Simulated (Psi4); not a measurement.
**C2H5N (SMILES CC[N]) at UB3LYP/def2-TZVP (sweep point 5)**

What is the vertical ionisation energy of C2H5N at UB3LYP/def2-TZVP (sweep point 5)? 

Program for the calculation: Psi4 1.11.

4 further runs of the same task are left out: 4 set aside as unsound or not needed.

## 1. The system as given

The species is C2H5N (8 atoms), meant as a triplet with charge 0. SMILES: `CC[N]`. Geometry: relaxed at GFN2-xTB.

Bond lengths: C1–C2 1.550 Å, C2–N3 1.348 Å, C1–H4 1.086 Å, C1–H5 1.086 Å, C1–H6 1.086 Å, C2–H7 1.109 Å, C2–H8 1.109 Å. Some angles: C1–C2–N3 114.3°, C1–C2–H7 108.0°, C1–C2–H8 108.0°, N3–C2–H7 109.8°, N3–C2–H8 109.8°, C2–C1–H4 109.5°, C2–C1–H5 109.5°, C2–C1–H6 109.5°, H7–C2–H8 106.5°, H4–C1–H5 109.7°.

## 2. A single-point energy at UB3LYP/def2-TZVP (sweep point 5)

File input.dat:

```
memory 1.6 GB

molecule system {
  0 3
  C     -0.439950     0.588940    -0.300370
  C      0.398270    -0.575080     0.287330
  N      1.708190    -0.294140     0.439970
  H     -1.478720     0.282110    -0.385220
  H     -0.055790     0.854060    -1.281370
  H     -0.366560     1.454920     0.351490
  H      0.277100    -1.454920    -0.377620
  H     -0.042530    -0.855890     1.265800
  symmetry c1
}

set globals {
  reference uks
  puream true
  scf_type pk
  dft_radial_points 99
  dft_spherical_points 590
  d_convergence 1e-06
  e_convergence 1e-06
  maxiter 150
}

E = energy("b3lyp/def2-TZVP")
```

On the command line:

```console
$ psi4 -n 1 input.dat output.dat
```

output.dat:

```text
[...]
  Running in c1 symmetry.
[...]
  Nuclear repulsion =   69.599841765202882
[...]
  Multiplicity = 3
[...]
  Nalpha       = 13
  Nbeta        = 11
[...]
    Number of basis functions: 123
[...]
   @UKS iter   1:  -133.59968665126058   -3.45498e-01   6.47111e-03 ADIIS/DIIS
[...]
   @UKS iter   9:  -133.91766316517217   -1.65437e-08   7.28641e-07 DIIS
[...]
   @S^2 Observed:                2.008240225E+00
[...]
    Orbital Energies [Eh]
    ---------------------
    Alpha Occupied:
       1A    -14.352205     2A    -10.208336     3A    -10.183253
       4A     -0.912485     5A     -0.733856     6A     -0.597455
       7A     -0.492806     8A     -0.452280     9A     -0.411659
      10A     -0.393602    11A     -0.367797    12A     -0.270145
      13A     -0.269251
    Alpha Virtual:
      14A      0.035722    15A      0.071368    16A      0.087216
      17A      0.099904    18A      0.122230    19A      0.139518
      20A      0.152782    21A      0.186195    22A      0.217481
      23A      0.256429    24A      0.274560    25A      0.315272
[...]
  @UKS Final Energy:  -133.91766316517217
   => Energetics <=
    Nuclear Repulsion Energy =             69.5998417652028820
    One-Electron Energy =                -317.1340924968201307
    Two-Electron Energy =                 129.4730801422538207
    DFT Exchange-Correlation Energy =     -15.8564925758087494
    Empirical Dispersion Energy =           0.0000000000000000
    VV10 Nonlocal Energy =                  0.0000000000000000
    Total Energy =                       -133.9176631651721721
[...]
 Multipole Moments:
 ------------------------------------------------------------------------------------
     Multipole            Electronic (a.u.)      Nuclear  (a.u.)        Total (a.u.)
 ------------------------------------------------------------------------------------
 L = 1.  Multiply by 2.5417464519 to convert [e a0] to [Debye]
 Dipole X            :          3.0257746           -3.9333225           -0.9075479
 Dipole Y            :         -0.7805251            0.6630358           -0.1174893
 Dipole Z            :          0.8742440           -1.0081624           -0.1339185
 Magnitude           :                                                    0.9248681
[...]
```

Run time: 36 s. Hardware: 1 thread of Intel Xeon Platinum 8488C (Sapphire Rapids), shared host; peak memory 0.79 GiB.

## 3. The doublet cation at the same level

File c2h5n.inp:

```
memory 1.6 GB

molecule m {
  1 2
  C     -0.439950     0.588940    -0.300370
  C      0.398270    -0.575080     0.287330
  N      1.708190    -0.294140     0.439970
  H     -1.478720     0.282110    -0.385220
  H     -0.055790     0.854060    -1.281370
  H     -0.366560     1.454920     0.351490
  H      0.277100    -1.454920    -0.377620
  H     -0.042530    -0.855890     1.265800
  symmetry c1
}

set basis def2-TZVP
set reference uks
set puream true
set scf_type pk
set dft_radial_points 99
set dft_spherical_points 590
set d_convergence 1e-06
set e_convergence 1e-06
set maxiter 150

energy_value, wavefunction = energy("b3lyp", return_wfn=True)
print_variables()
```

On the command line:

```console
$ psi4 -i c2h5n.inp -o c2h5n.out -n 1
```

c2h5n.out:

```text
[...]
  Running in c1 symmetry.
[...]
  Nuclear repulsion =   69.599841765202882
[...]
  Multiplicity = 2
[...]
  Nalpha       = 12
  Nbeta        = 11
[...]
    Number of basis functions: 123
[...]
   @UKS iter   1:  -133.27337746413116   -1.91891e-02   6.13219e-03 ADIIS/DIIS
[...]
   @UKS iter  11:  -133.53810421673444   -3.49491e-07   6.80516e-07 DIIS
[...]
   @S^2 Observed:                7.609163340E-01
[...]
    Orbital Energies [Eh]
    ---------------------
    Alpha Occupied:
       1A    -14.756553     2A    -10.509969     3A    -10.412997
       4A     -1.231764     5A     -0.989404     6A     -0.872557
       7A     -0.768740     8A     -0.733435     9A     -0.695666
      10A     -0.626816    11A     -0.622181    12A     -0.577270
    Alpha Virtual:
      13A     -0.485211    14A     -0.171403    15A     -0.125983
      16A     -0.117049    17A     -0.102254    18A     -0.074405
      19A     -0.067122    20A     -0.060897    21A     -0.014317
      22A      0.020081    23A      0.041459    24A      0.044453
      25A      0.086696    26A      0.092970    27A      0.143877
[...]
  @UKS Final Energy:  -133.53810421673444
   => Energetics <=
    Nuclear Repulsion Energy =             69.5998417652028820
    One-Electron Energy =                -310.2422643423525983
    Two-Electron Energy =                 122.6382992754694214
    DFT Exchange-Correlation Energy =     -15.5339809150541441
    Empirical Dispersion Energy =           0.0000000000000000
    VV10 Nonlocal Energy =                  0.0000000000000000
    Total Energy =                       -133.5381042167344390
[...]
 Multipole Moments:
 ------------------------------------------------------------------------------------
     Multipole            Electronic (a.u.)      Nuclear  (a.u.)        Total (a.u.)
 ------------------------------------------------------------------------------------
 L = 1.  Multiply by 2.5417464519 to convert [e a0] to [Debye]
 Dipole X            :          3.4457693           -3.9333225           -0.4875532
 Dipole Y            :         -1.2619285            0.6630358           -0.5988927
 Dipole Z            :          1.1312220           -1.0081624            0.1230596
 Magnitude           :                                                    0.7820002
[...]
```

It took 42 s on 1 thread of Intel Xeon Platinum 8488C (Sapphire Rapids), shared host; peak memory 0.79 GiB.

## 4. What came out

At UB3LYP/def2-TZVP (sweep point 5):

| quantity | value |
| --- | --- |
| triplet C2H5N: total energy | -133.91766 Eh |
| triplet C2H5N: dipole moment | 2.35 D |
| triplet C2H5N: HOMO energy (highest over α and β) | -7.33 eV |
| triplet C2H5N: LUMO energy (lowest over α and β) | -2.34 eV |
| triplet C2H5N: ⟨S²⟩ | 2.008 |
| doublet cation: total energy | -133.53810 Eh |
| doublet cation: HOMO energy (highest over α and β) | -15.71 eV |
| doublet cation: LUMO energy (lowest over α and β) | -13.20 eV |
| doublet cation: ⟨S²⟩ | 0.761 |
| vertical ionisation energy (to the doublet cation) | 10.328 eV |

**Reading.** Removing an electron at fixed nuclei costs 10.33 eV (997 kJ/mol).
